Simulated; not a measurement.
Input (CCSD(T)/aug-cc-pV(D+d)Z):
A basis named .json is the Basis Set Exchange file of that set.

Input:
```yaml
crystal:
  periodic: [false, false, false]
  atoms:
    - {symbol: S, position_ang: [-1.55175709, 0.11465571, 0.05605209]}
    - {symbol: C, position_ang: [-0.00600553, -0.19561927, -0.38176004]}
    - {symbol: S, position_ang: [1.55400916, -0.04129848, 0.08710793]}
basis:
  gaussian:
    orbitals: aug-cc-pV_D+d_Z.json
total_charge: -1
magnetization: {spin_polarized: true, initial_magnetization: 1}
correlation: {method: ccsd_t, electrons: outside_noble_gas}
```

Output:

```
Functional definition: HF
integrals: 0.14 GiB planned
862 factors; integrals over basis functions are off by at most 6.7e-4 eV
mean field: 0.34 GiB planned
mean field evaluation 1: about -22663.5459 eV, gradient 1.6e1 eV
mean field evaluation 2: about -22663.5642 eV, gradient 1.6e1 eV
mean field evaluation 4: about -22665.6274 eV, gradient 2.7e0 eV
mean field evaluation 8: about -22665.8062 eV, gradient 3.2e-1 eV
mean field evaluation 16: about -22665.8110 eV, gradient 2.5e-6 eV
mean field evaluation 32: about -22664.2093 eV, gradient 7.8e0 eV
mean field evaluation 64: about -22662.5815 eV, gradient 7.9e0 eV
mean field evaluation 96: about -22662.4004 eV, gradient 8.1e-2 eV
mean field evaluation 128: about -22662.3386 eV, gradient 7.5e-1 eV
mean field evaluation 160: about -22662.4011 eV, gradient 3.5e-3 eV
mean field evaluation 192: about -22662.3429 eV, gradient 1.1e-3 eV
mean field evaluation 224: about -22661.2814 eV, gradient 3.3e0 eV
mean field evaluation 256: about -22662.8812 eV, gradient 8.9e-2 eV
mean field evaluation 288: about -22665.8110 eV, gradient 4.6e-4 eV
mean field evaluation 320: about -22661.5655 eV, gradient 6.7e-2 eV
mean field evaluation 352: about -22662.4011 eV, gradient 4.1e-3 eV
mean field -22665.81100952 eV, -832.9531911612 hartree, gradient 2.3e-6 eV, S^2 0.781778; 10 other end points of the search recorded, 0 dependent functions left out
determinant -22665.81100952 eV, -832.9531911612 hartree, with singles and doubles -22677.49773054 eV, -833.3826702371 hartree
determinant -22664.77465776 eV, -832.9151059367 hartree, with singles and doubles -22676.52039906 eV, -833.3467539680 hartree
determinant -22662.88158655 eV, -832.8455368529 hartree, with singles and doubles -22674.14319583 eV, -833.2593933606 hartree
determinant -22662.40114696 eV, -832.8278810235 hartree, with singles and doubles -22674.64425144 eV, -833.2778068144 hartree
determinant -22662.34288810 eV, -832.8257400499 hartree, with singles and doubles -22674.65389924 eV, -833.2781613646 hartree
11 core orbitals not correlated
reference -22665.81100952 eV, -832.9531911612 hartree; 9, 8 occupied and 67, 68 virtual orbitals, 862 factors
second order -10.98990833 eV of doubles, -0.00000000 eV of singles
coupled cluster: 0.38 GiB planned
cycle   1  -11.67988104 eV  change   -1.9e-1 eV  update   2.2e-2
cycle   2  -11.69872547 eV  change   -1.9e-2 eV  update   6.7e-3
cycle   3  -11.70119970 eV  change   -2.5e-3 eV  update   4.1e-3
cycle   4  -11.70326607 eV  change   -2.1e-3 eV  update   2.1e-3
cycle   5  -11.70367378 eV  change   -4.1e-4 eV  update   9.4e-4
cycle   6  -11.70419697 eV  change   -5.2e-4 eV  update   3.7e-4
cycle   7  -11.70422325 eV  change   -2.6e-5 eV  update   1.6e-4
cycle   8  -11.70424220 eV  change   -1.9e-5 eV  update   7.4e-5
cycle   9  -11.70422779 eV  change    1.4e-5 eV  update   3.6e-5
cycle  10  -11.70422065 eV  change    7.1e-6 eV  update   1.4e-5
coupled cluster: 0.38 GiB planned
perturbative correction -0.64208098 eV, -0.0235960406 hartree
Total energy: -22678.15731114 eV, -833.4069093774 hartree
```
